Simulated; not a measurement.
# C2H5N: a torsion, relaxed point by point, part 2 of 3

Wanted for C2H5N: a torsion, relaxed point by point.

Gaussian bases.

**12. Turn 80°, wB97M-V/def2-TZVPP**

input.yaml

```yaml
crystal:
  periodic: [false, false, false]
  atoms:
    - { symbol: H, position_ang: [2.02012609, -0.13019533, -0.06279292] }
    - { symbol: "N", position_ang: [1.07736912, -0.47953829, -0.22808164] }
    - { symbol: C, position_ang: [0.21205888, 0.36161957, 0.14653458] }
    - { symbol: C, position_ang: [-1.25057307, 0.07103444, 0.04299961] }
    - { symbol: H, position_ang: [0.48354988, 1.32739146, 0.59506632] }
    - { symbol: H, position_ang: [-1.47283138, -0.42742724, -0.9013826] }
    - { symbol: H, position_ang: [-1.55610023, -0.59112139, 0.8581213] }
    - { symbol: H, position_ang: [-1.84454817, 0.9837517, 0.11269747] }
basis:
  gaussian: { orbitals: def2-TZVPP }
hamiltonian:
  xc: { name: wB97M-V }
```

Command:

```console
$ dft run input.yaml --threads 4 --pin off --max-ram 10240MiB --backend cpu --events-out ev --progress --plain --runs-dir out
```

The log of the run, shortened:

```text
Warning: RAYON_NUM_THREADS=4 ignored (pool sized by the plan → 4); use --threads N
[...]
Functional definition: wB97M-V
[...]
  gx(w, u) = 1 - cx + cx01*u + cx10*w
  gss(w, u) = css00 + css04*u^4 + css10*w + css20*w^2 + css43*w^4*u^3
  gos(w, u) = cos00 + cos10*w + (cos20 + cos21*u)*w^2 + (cos60 + cos61*u)*w^6
[...]
      + integral(e_c_pw_mod_opposite_spin*gos(b97_w_opposite, b97_u_opposite)) + vv10(b, c)
810 factors; their error is unknown
213 factors; integrals over basis functions are off by at most 1.2e-5 eV
[...]
mean field -3644.63088431 eV, -133.9377145788 hartree, gradient 1.5e-5 eV, S^2 0.000000; 0 other end points of the search recorded, 0 dependent functions left out
reference -3644.63092400 eV, -133.9377160374 hartree; 12, 12 occupied and 151, 151 virtual orbitals, 810 factors
Total energy: -3644.63092400 eV, -133.9377160374 hartree
```

It took 4.8 s on 4 threads of Intel Xeon at 2.50GHz (Skylake/Cascade Lake), shared host; peak memory 0.34 GiB.

**13. Turn 100°, wB97M-V/def2-TZVPP**

input.yaml

```yaml
crystal:
  periodic: [false, false, false]
  atoms:
    - { symbol: H, position_ang: [2.02061182, -0.12557706, -0.06296573] }
    - { symbol: "N", position_ang: [1.07992709, -0.47935081, -0.23221561] }
    - { symbol: C, position_ang: [0.20945059, 0.35610741, 0.14411897] }
    - { symbol: C, position_ang: [-1.24866664, 0.06575218, 0.04166241] }
    - { symbol: H, position_ang: [0.47390361, 1.32170947, 0.59823919] }
    - { symbol: H, position_ang: [-1.42965573, -0.71514535, -0.69664487] }
    - { symbol: H, position_ang: [-1.63125238, -0.26328251, 1.01315978] }
    - { symbol: H, position_ang: [-1.80738577, 0.96341121, -0.23502448] }
basis:
  gaussian: { orbitals: def2-TZVPP }
hamiltonian:
  xc: { name: wB97M-V }
```

Command:

```console
$ dft run input.yaml --threads 4 --pin off --max-ram 10240MiB --backend cpu --events-out ev --progress --plain --runs-dir out
```

The log of the run, shortened:

```text
Warning: RAYON_NUM_THREADS=4 ignored (pool sized by the plan → 4); use --threads N
[...]
[... 1 set-up line as earlier in the session ...]
[...]
  gx(w, u) = 1 - cx + cx01*u + cx10*w
  gss(w, u) = css00 + css04*u^4 + css10*w + css20*w^2 + css43*w^4*u^3
  gos(w, u) = cos00 + cos10*w + (cos20 + cos21*u)*w^2 + (cos60 + cos61*u)*w^6
[...]
      + integral(e_c_pw_mod_opposite_spin*gos(b97_w_opposite, b97_u_opposite)) + vv10(b, c)
810 factors; their error is unknown
213 factors; integrals over basis functions are off by at most 1.1e-5 eV
[...]
mean field -3644.66504037 eV, -133.9389697908 hartree, gradient 1.4e-5 eV, S^2 0.000000; 0 other end points of the search recorded, 0 dependent functions left out
reference -3644.66508011 eV, -133.9389712512 hartree; 12, 12 occupied and 151, 151 virtual orbitals, 810 factors
Total energy: -3644.66508011 eV, -133.9389712512 hartree
```

Wall time 4.7 s (4 threads of Intel Xeon at 2.50GHz (Skylake/Cascade Lake), shared host); peak memory 0.34 GiB.

**14. Turn 0°, PBE-D4/def2-TZVPP**

input.yaml

```yaml
crystal:
  periodic: [false, false, false]
  atoms:
    - { symbol: H, position_ang: [2.0199729, -0.11963116, -0.07375956] }
    - { symbol: "N", position_ang: [1.0797491, -0.48022784, -0.23155052] }
    - { symbol: C, position_ang: [0.20818349, 0.34791944, 0.15860525] }
    - { symbol: C, position_ang: [-1.24820888, 0.06657922, 0.04208729] }
    - { symbol: H, position_ang: [0.47058222, 1.31832532, 0.60406513] }
    - { symbol: H, position_ang: [-1.73631901, 0.83461935, -0.56591572] }
    - { symbol: H, position_ang: [-1.40992797, -0.91223291, -0.40835404] }
    - { symbol: H, position_ang: [-1.72163185, 0.09850861, 1.02832217] }
basis:
  gaussian: { orbitals: def2-TZVPP }
hamiltonian:
  xc: pbe
  dispersion: d4
```

Command:

```console
$ dft run input.yaml --threads 4 --pin off --max-ram 10240MiB --backend cpu --events-out ev --progress --plain --runs-dir out
```

The log of the run, shortened:

```text
Warning: RAYON_NUM_THREADS=4 ignored (pool sized by the plan → 4); use --threads N
[...]
Functional definition: PBE
[...]
810 factors; their error is unknown
[...]
mean field -3641.69322546 eV, -133.8297576075 hartree, gradient 2.1e-5 eV, S^2 0.000000; 0 other end points of the search recorded, 0 dependent functions left out
reference -3641.69326029 eV, -133.8297588873 hartree; 12, 12 occupied and 151, 151 virtual orbitals, 810 factors
Total energy: -3641.78733396 eV, -133.8332160310 hartree
```

Wall time 1.6 s (4 threads of Intel Xeon at 2.50GHz (Skylake/Cascade Lake), shared host); peak memory 0.15 GiB.

**15. Turn 20°, PBE-D4/def2-TZVPP**

input.yaml

```yaml
crystal:
  periodic: [false, false, false]
  atoms:
    - { symbol: H, position_ang: [2.01764959, -0.12062838, -0.08408959] }
    - { symbol: "N", position_ang: [1.07586868, -0.48833196, -0.21281691] }
    - { symbol: C, position_ang: [0.20911961, 0.34765238, 0.17102096] }
    - { symbol: C, position_ang: [-1.24970612, 0.06910901, 0.05557245] }
    - { symbol: H, position_ang: [0.47709189, 1.33333291, 0.57766313] }
    - { symbol: H, position_ang: [-1.65567452, 0.59614496, -0.81446483] }
    - { symbol: H, position_ang: [-1.41731531, -0.99831962, -0.08883114] }
    - { symbol: H, position_ang: [-1.79424668, 0.41860924, 0.93565225] }
basis:
  gaussian: { orbitals: def2-TZVPP }
hamiltonian:
  xc: pbe
  dispersion: d4
```

Command:

```console
$ dft run input.yaml --threads 4 --pin off --max-ram 10240MiB --backend cpu --events-out ev --progress --plain --runs-dir out
```

The log of the run, shortened:

```text
Warning: RAYON_NUM_THREADS=4 ignored (pool sized by the plan → 4); use --threads N
[...]
[... 1 set-up line as earlier in the session ...]
[...]
810 factors; their error is unknown
[...]
mean field -3641.67767080 eV, -133.8291859841 hartree, gradient 3.3e-5 eV, S^2 0.000000; 0 other end points of the search recorded, 0 dependent functions left out
reference -3641.67770512 eV, -133.8291872453 hartree; 12, 12 occupied and 151, 151 virtual orbitals, 810 factors
Total energy: -3641.77179433 eV, -133.8326449600 hartree
```

It took 1.7 s on 4 threads of Intel Xeon at 2.50GHz (Skylake/Cascade Lake), shared host; peak memory 0.15 GiB.

**16. Turn 40°, PBE-D4/def2-TZVPP**

input.yaml

```yaml
crystal:
  periodic: [false, false, false]
  atoms:
    - { symbol: H, position_ang: [2.01683475, -0.12574526, -0.08374493] }
    - { symbol: "N", position_ang: [1.07311651, -0.49020993, -0.20501784] }
    - { symbol: C, position_ang: [0.21147013, 0.35330014, 0.17299597] }
    - { symbol: C, position_ang: [-1.25147876, 0.07429467, 0.05839556] }
    - { symbol: H, position_ang: [0.48640621, 1.34183627, 0.56674538] }
    - { symbol: H, position_ang: [-1.58231017, 0.27704756, -0.96499784] }
    - { symbol: H, position_ang: [-1.44781862, -0.98119736, 0.25226999] }
    - { symbol: H, position_ang: [-1.8398605, 0.69152166, 0.73826102] }
basis:
  gaussian: { orbitals: def2-TZVPP }
hamiltonian:
  xc: pbe
  dispersion: d4
```

Command:

```console
$ dft run input.yaml --threads 4 --pin off --max-ram 10240MiB --backend cpu --events-out ev --progress --plain --runs-dir out
```

The log of the run, shortened:

```text
Warning: RAYON_NUM_THREADS=4 ignored (pool sized by the plan → 4); use --threads N
[...]
[... 1 set-up line as earlier in the session ...]
[...]
810 factors; their error is unknown
[...]
mean field -3641.64287171 eV, -133.8279071412 hartree, gradient 3.3e-5 eV, S^2 0.000000; 0 other end points of the search recorded, 0 dependent functions left out
reference -3641.64290588 eV, -133.8279083968 hartree; 12, 12 occupied and 151, 151 virtual orbitals, 810 factors
Total energy: -3641.73700352 eV, -133.8313664215 hartree
```

It took 1.9 s on 4 threads of Intel Xeon at 2.50GHz (Skylake/Cascade Lake), shared host; peak memory 0.15 GiB.

**17. Turn 60°, PBE-D4/def2-TZVPP**

input.yaml

```yaml
crystal:
  periodic: [false, false, false]
  atoms:
    - { symbol: H, position_ang: [2.01869694, -0.13024817, -0.0728112] }
    - { symbol: "N", position_ang: [1.07424355, -0.48526991, -0.21356383] }
    - { symbol: C, position_ang: [0.21322899, 0.36009185, 0.16109352] }
    - { symbol: C, position_ang: [-1.25208618, 0.07541472, 0.05090707] }
    - { symbol: H, position_ang: [0.49022237, 1.33853699, 0.57713885] }
    - { symbol: H, position_ang: [-1.52383121, -0.08138072, -0.99564859] }
    - { symbol: H, position_ang: [-1.49564019, -0.84507604, 0.58597636] }
    - { symbol: H, position_ang: [-1.85562737, 0.88919225, 0.45315254] }
basis:
  gaussian: { orbitals: def2-TZVPP }
hamiltonian:
  xc: pbe
  dispersion: d4
```

Command:

```console
$ dft run input.yaml --threads 4 --pin off --max-ram 10240MiB --backend cpu --events-out ev --progress --plain --runs-dir out
```

The log of the run, shortened:

```text
Warning: RAYON_NUM_THREADS=4 ignored (pool sized by the plan → 4); use --threads N
[...]
[... 1 set-up line as earlier in the session ...]
[...]
810 factors; their error is unknown
[...]
mean field -3641.62029411 eV, -133.8270774298 hartree, gradient 8.3e-5 eV, S^2 0.000000; 0 other end points of the search recorded, 0 dependent functions left out
reference -3641.62032815 eV, -133.8270786805 hartree; 12, 12 occupied and 151, 151 virtual orbitals, 810 factors
Total energy: -3641.71441193 eV, -133.8305361956 hartree
```

Run time: 1.8 s. Hardware: 4 threads of Intel Xeon at 2.50GHz (Skylake/Cascade Lake), shared host; peak memory 0.15 GiB.

**18. Turn 80°, PBE-D4/def2-TZVPP**

input.yaml

```yaml
crystal:
  periodic: [false, false, false]
  atoms:
    - { symbol: H, position_ang: [2.02012609, -0.13019533, -0.06279292] }
    - { symbol: "N", position_ang: [1.07736912, -0.47953829, -0.22808164] }
    - { symbol: C, position_ang: [0.21205888, 0.36161957, 0.14653458] }
    - { symbol: C, position_ang: [-1.25057307, 0.07103444, 0.04299961] }
    - { symbol: H, position_ang: [0.48354988, 1.32739146, 0.59506632] }
    - { symbol: H, position_ang: [-1.47283138, -0.42742724, -0.9013826] }
    - { symbol: H, position_ang: [-1.55610023, -0.59112139, 0.8581213] }
    - { symbol: H, position_ang: [-1.84454817, 0.9837517, 0.11269747] }
basis:
  gaussian: { orbitals: def2-TZVPP }
hamiltonian:
  xc: pbe
  dispersion: d4
```

Command:

```console
$ dft run input.yaml --threads 4 --pin off --max-ram 10240MiB --backend cpu --events-out ev --progress --plain --runs-dir out
```

The log of the run, shortened:

```text
Warning: RAYON_NUM_THREADS=4 ignored (pool sized by the plan → 4); use --threads N
[...]
[... 1 set-up line as earlier in the session ...]
[...]
810 factors; their error is unknown
[...]
mean field -3641.63563714 eV, -133.8276412757 hartree, gradient 3.1e-5 eV, S^2 0.000000; 0 other end points of the search recorded, 0 dependent functions left out
reference -3641.63567125 eV, -133.8276425291 hartree; 12, 12 occupied and 151, 151 virtual orbitals, 810 factors
Total energy: -3641.72975246 eV, -133.8310999499 hartree
```

Run time: 2 s. Hardware: 4 threads of Intel Xeon at 2.50GHz (Skylake/Cascade Lake), shared host; peak memory 0.15 GiB.

**19. Turn 100°, PBE-D4/def2-TZVPP**

input.yaml

```yaml
crystal:
  periodic: [false, false, false]
  atoms:
    - { symbol: H, position_ang: [2.02061182, -0.12557706, -0.06296573] }
    - { symbol: "N", position_ang: [1.07992709, -0.47935081, -0.23221561] }
    - { symbol: C, position_ang: [0.20945059, 0.35610741, 0.14411897] }
    - { symbol: C, position_ang: [-1.24866664, 0.06575218, 0.04166241] }
    - { symbol: H, position_ang: [0.47390361, 1.32170947, 0.59823919] }
    - { symbol: H, position_ang: [-1.42965573, -0.71514535, -0.69664487] }
    - { symbol: H, position_ang: [-1.63125238, -0.26328251, 1.01315978] }
    - { symbol: H, position_ang: [-1.80738577, 0.96341121, -0.23502448] }
basis:
  gaussian: { orbitals: def2-TZVPP }
hamiltonian:
  xc: pbe
  dispersion: d4
```

Command:

```console
$ dft run input.yaml --threads 4 --pin off --max-ram 10240MiB --backend cpu --events-out ev --progress --plain --runs-dir out
```

The log of the run, shortened:

```text
Warning: RAYON_NUM_THREADS=4 ignored (pool sized by the plan → 4); use --threads N
[...]
[... 1 set-up line as earlier in the session ...]
[...]
810 factors; their error is unknown
[...]
mean field -3641.67294829 eV, -133.8290124352 hartree, gradient 3.2e-5 eV, S^2 0.000000; 0 other end points of the search recorded, 0 dependent functions left out
reference -3641.67298252 eV, -133.8290136929 hartree; 12, 12 occupied and 151, 151 virtual orbitals, 810 factors
Total energy: -3641.76706080 eV, -133.8324710061 hartree
```

Run time: 2 s. Hardware: 4 threads of Intel Xeon at 2.50GHz (Skylake/Cascade Lake), shared host; peak memory 0.15 GiB.

**20. Turn 0°, B2PLYP/def2-TZVPP**

input.yaml

```yaml
crystal:
  periodic: [false, false, false]
  atoms:
    - { symbol: H, position_ang: [2.0199729, -0.11963116, -0.07375956] }
    - { symbol: "N", position_ang: [1.0797491, -0.48022784, -0.23155052] }
    - { symbol: C, position_ang: [0.20818349, 0.34791944, 0.15860525] }
    - { symbol: C, position_ang: [-1.24820888, 0.06657922, 0.04208729] }
    - { symbol: H, position_ang: [0.47058222, 1.31832532, 0.60406513] }
    - { symbol: H, position_ang: [-1.73631901, 0.83461935, -0.56591572] }
    - { symbol: H, position_ang: [-1.40992797, -0.91223291, -0.40835404] }
    - { symbol: H, position_ang: [-1.72163185, 0.09850861, 1.02832217] }
basis:
  gaussian: { orbitals: def2-TZVPP }
hamiltonian:
  xc: { name: B2PLYP }
```

Command:

```console
$ dft run input.yaml --threads 4 --pin off --max-ram 10240MiB --backend cpu --events-out ev --progress --plain --runs-dir out
```

The log of the run, shortened:

```text
Warning: RAYON_NUM_THREADS=4 ignored (pool sized by the plan → 4); use --threads N
[...]
Functional definition: B2PLYP
[...]
956 factors; integrals over basis functions are off by at most 1.1e-3 eV
[...]
mean field -3638.44413543 eV, -133.7103557510 hartree, gradient 5.2e-6 eV, S^2 0.000000; 0 other end points of the search recorded, 0 dependent functions left out
3 core orbitals not correlated: weight in the atoms' cores, before any rotation towards them, 1.000 or more for the frozen orbitals, at most 0.000 for the correlated occupied ones
reference -3638.44427909 eV, -133.7103610306 hartree; 9, 9 occupied and 151, 151 virtual orbitals, 956 factors
second order -17.93797475 eV of doubles, -0.00000000 eV of singles
Total energy: -3643.28753228 eV, -133.8883473022 hartree
```

Run time: 4.2 s. Hardware: 4 threads of Intel Xeon at 2.50GHz (Skylake/Cascade Lake), shared host; peak memory 0.27 GiB.

**21. Turn 20°, B2PLYP/def2-TZVPP**

input.yaml

```yaml
crystal:
  periodic: [false, false, false]
  atoms:
    - { symbol: H, position_ang: [2.01764959, -0.12062838, -0.08408959] }
    - { symbol: "N", position_ang: [1.07586868, -0.48833196, -0.21281691] }
    - { symbol: C, position_ang: [0.20911961, 0.34765238, 0.17102096] }
    - { symbol: C, position_ang: [-1.24970612, 0.06910901, 0.05557245] }
    - { symbol: H, position_ang: [0.47709189, 1.33333291, 0.57766313] }
    - { symbol: H, position_ang: [-1.65567452, 0.59614496, -0.81446483] }
    - { symbol: H, position_ang: [-1.41731531, -0.99831962, -0.08883114] }
    - { symbol: H, position_ang: [-1.79424668, 0.41860924, 0.93565225] }
basis:
  gaussian: { orbitals: def2-TZVPP }
hamiltonian:
  xc: { name: B2PLYP }
```

Command:

```console
$ dft run input.yaml --threads 4 --pin off --max-ram 10240MiB --backend cpu --events-out ev --progress --plain --runs-dir out
```

The log of the run, shortened:

```text
Warning: RAYON_NUM_THREADS=4 ignored (pool sized by the plan → 4); use --threads N
[...]
[... 1 set-up line as earlier in the session ...]
[...]
956 factors; integrals over basis functions are off by at most 1.1e-3 eV
[...]
mean field -3638.42858491 eV, -133.7097842801 hartree, gradient 6.2e-6 eV, S^2 0.000000; 0 other end points of the search recorded, 0 dependent functions left out
3 core orbitals not correlated: weight in the atoms' cores, before any rotation towards them, 1.000 or more for the frozen orbitals, at most 0.000 for the correlated occupied ones
reference -3638.42872695 eV, -133.7097894997 hartree; 9, 9 occupied and 151, 151 virtual orbitals, 956 factors
second order -17.93912033 eV of doubles, -0.00000000 eV of singles
Total energy: -3643.27228944 eV, -133.8877871382 hartree
```

Wall time 4 s (4 threads of Intel Xeon at 2.50GHz (Skylake/Cascade Lake), shared host); peak memory 0.27 GiB.

**22. Turn 40°, B2PLYP/def2-TZVPP**

input.yaml

```yaml
crystal:
  periodic: [false, false, false]
  atoms:
    - { symbol: H, position_ang: [2.01683475, -0.12574526, -0.08374493] }
    - { symbol: "N", position_ang: [1.07311651, -0.49020993, -0.20501784] }
    - { symbol: C, position_ang: [0.21147013, 0.35330014, 0.17299597] }
    - { symbol: C, position_ang: [-1.25147876, 0.07429467, 0.05839556] }
    - { symbol: H, position_ang: [0.48640621, 1.34183627, 0.56674538] }
    - { symbol: H, position_ang: [-1.58231017, 0.27704756, -0.96499784] }
    - { symbol: H, position_ang: [-1.44781862, -0.98119736, 0.25226999] }
    - { symbol: H, position_ang: [-1.8398605, 0.69152166, 0.73826102] }
basis:
  gaussian: { orbitals: def2-TZVPP }
hamiltonian:
  xc: { name: B2PLYP }
```

Command:

```console
$ dft run input.yaml --threads 4 --pin off --max-ram 10240MiB --backend cpu --events-out ev --progress --plain --runs-dir out
```

The log of the run, shortened:

```text
Warning: RAYON_NUM_THREADS=4 ignored (pool sized by the plan → 4); use --threads N
[...]
[... 1 set-up line as earlier in the session ...]
[...]
956 factors; integrals over basis functions are off by at most 1.1e-3 eV
[...]
mean field -3638.39354714 eV, -133.7084966655 hartree, gradient 6.7e-6 eV, S^2 0.000000; 0 other end points of the search recorded, 0 dependent functions left out
3 core orbitals not correlated: weight in the atoms' cores, before any rotation towards them, 1.000 or more for the frozen orbitals, at most 0.000 for the correlated occupied ones
reference -3638.39368829 eV, -133.7085018527 hartree; 9, 9 occupied and 151, 151 virtual orbitals, 956 factors
second order -17.94028552 eV of doubles, -0.00000000 eV of singles
Total energy: -3643.23756538 eV, -133.8865110524 hartree
```

Wall time 3.8 s (4 threads of Intel Xeon at 2.50GHz (Skylake/Cascade Lake), shared host); peak memory 0.27 GiB.

**23. Turn 60°, B2PLYP/def2-TZVPP**

input.yaml

```yaml
crystal:
  periodic: [false, false, false]
  atoms:
    - { symbol: H, position_ang: [2.01869694, -0.13024817, -0.0728112] }
    - { symbol: "N", position_ang: [1.07424355, -0.48526991, -0.21356383] }
    - { symbol: C, position_ang: [0.21322899, 0.36009185, 0.16109352] }
    - { symbol: C, position_ang: [-1.25208618, 0.07541472, 0.05090707] }
    - { symbol: H, position_ang: [0.49022237, 1.33853699, 0.57713885] }
    - { symbol: H, position_ang: [-1.52383121, -0.08138072, -0.99564859] }
    - { symbol: H, position_ang: [-1.49564019, -0.84507604, 0.58597636] }
    - { symbol: H, position_ang: [-1.85562737, 0.88919225, 0.45315254] }
basis:
  gaussian: { orbitals: def2-TZVPP }
hamiltonian:
  xc: { name: B2PLYP }
```

Command:

```console
$ dft run input.yaml --threads 4 --pin off --max-ram 10240MiB --backend cpu --events-out ev --progress --plain --runs-dir out
```

The log of the run, shortened:

```text
Warning: RAYON_NUM_THREADS=4 ignored (pool sized by the plan → 4); use --threads N
[...]
[... 1 set-up line as earlier in the session ...]
[...]
956 factors; integrals over basis functions are off by at most 1.1e-3 eV
[...]
mean field -3638.37117401 eV, -133.7076744682 hartree, gradient 5.8e-6 eV, S^2 0.000000; 0 other end points of the search recorded, 0 dependent functions left out
3 core orbitals not correlated: weight in the atoms' cores, before any rotation towards them, 1.000 or more for the frozen orbitals, at most 0.000 for the correlated occupied ones
reference -3638.37131472 eV, -133.7076796394 hartree; 9, 9 occupied and 151, 151 virtual orbitals, 956 factors
second order -17.93966958 eV of doubles, -0.00000000 eV of singles
Total energy: -3643.21502551 eV, -133.8856827276 hartree
```

It took 3.5 s on 4 threads of Intel Xeon at 2.50GHz (Skylake/Cascade Lake), shared host; peak memory 0.27 GiB.

**24. Turn 80°, B2PLYP/def2-TZVPP**

input.yaml

```yaml
crystal:
  periodic: [false, false, false]
  atoms:
    - { symbol: H, position_ang: [2.02012609, -0.13019533, -0.06279292] }
    - { symbol: "N", position_ang: [1.07736912, -0.47953829, -0.22808164] }
    - { symbol: C, position_ang: [0.21205888, 0.36161957, 0.14653458] }
    - { symbol: C, position_ang: [-1.25057307, 0.07103444, 0.04299961] }
    - { symbol: H, position_ang: [0.48354988, 1.32739146, 0.59506632] }
    - { symbol: H, position_ang: [-1.47283138, -0.42742724, -0.9013826] }
    - { symbol: H, position_ang: [-1.55610023, -0.59112139, 0.8581213] }
    - { symbol: H, position_ang: [-1.84454817, 0.9837517, 0.11269747] }
basis:
  gaussian: { orbitals: def2-TZVPP }
hamiltonian:
  xc: { name: B2PLYP }
```

Command:

```console
$ dft run input.yaml --threads 4 --pin off --max-ram 10240MiB --backend cpu --events-out ev --progress --plain --runs-dir out
```

The log of the run, shortened:

```text
Warning: RAYON_NUM_THREADS=4 ignored (pool sized by the plan → 4); use --threads N
[...]
[... 1 set-up line as earlier in the session ...]
[...]
956 factors; integrals over basis functions are off by at most 1.1e-3 eV
[...]
mean field -3638.38711774 eV, -133.7082603898 hartree, gradient 6.7e-6 eV, S^2 0.000000; 0 other end points of the search recorded, 0 dependent functions left out
3 core orbitals not correlated: weight in the atoms' cores, before any rotation towards them, 1.000 or more for the frozen orbitals, at most 0.000 for the correlated occupied ones
reference -3638.38725875 eV, -133.7082655715 hartree; 9, 9 occupied and 151, 151 virtual orbitals, 956 factors
second order -17.93920284 eV of doubles, -0.00000000 eV of singles
Total energy: -3643.23084351 eV, -133.8862640285 hartree
```

Run time: 3.4 s. Hardware: 4 threads of Intel Xeon at 2.50GHz (Skylake/Cascade Lake), shared host; peak memory 0.27 GiB.

(Part 2 of 3 ends here.)
